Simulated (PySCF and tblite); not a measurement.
Results of a calculation; reference values are marked as such.
1,3-Pentadiene, (Z)-, C5H8, numbered as in [CH2:1]=[CH:2]/[CH:3]=[CH:4]\[CH3:5].

First level. Conformers came from 90 starts (ETKDG and KDG, MMFF94s, GFN2-xTB); geometries are PBE0-D3(BJ)/def2-SVP. Free energies are PBE0-D3(BJ)/def2-TZVP single points with GFN2-xTB rigid-rotor and vibrational terms (modes under about 100 cm⁻¹ blended into free rotors). Symmetry numbers and mirror images are counted. Conformers within 3 kcal/mol (GFN2-xTB free energy) were kept, 8 at most. GIAO shieldings: WP04/pcSseg-2. Shifts are against TMS (¹H), TMS (¹³C) at the same level; of two unlike H on one atom, a is the less shielded. Run with PySCF (density fitting) and tblite.

It gives, at 298.15 K, with 2 conformers (largest weight 100 %): ¹H: 6.67 (H2, 1H), 6.00 (H3, 1H), 5.41 (H4, 1H), 5.10 (H1a, 1H), 5.04 (H1b, 1H), 1.84 (H5, 3H) ppm. ¹³C: 142.3 (C2), 140.2 (C3), 138.7 (C4), 124.4 (C1), 17.7 (C5) ppm.

Second level: PBE0-D3(BJ)/def2-SVP geometries, energies HF-D3(BJ)/def2-SVPD, shieldings mPW1PW91/pcSseg-1, on up to 4 of the same conformers.

Problem. How do the averaged shifts change?

Solution. 
```
signal  first  second  change (ppm)
   H1a   5.10    5.37          0.27
   H1b   5.04    5.34          0.30
    H2   6.67    6.82          0.15
    H3   6.00    6.07          0.07
    H4   5.41    5.58          0.17
    H5   1.84    1.88          0.04
    C1  124.4   124.2          -0.2
    C2  142.3   139.1          -3.2
    C3  140.2   137.5          -2.7
    C4  138.7   136.0          -2.7
    C5   17.7    16.3          -1.4
```

The largest weight becomes 99 %.

Shifts are unscaled: against experiment ¹³C can be off by 15 ppm or more and ¹H by 0.8 ppm.
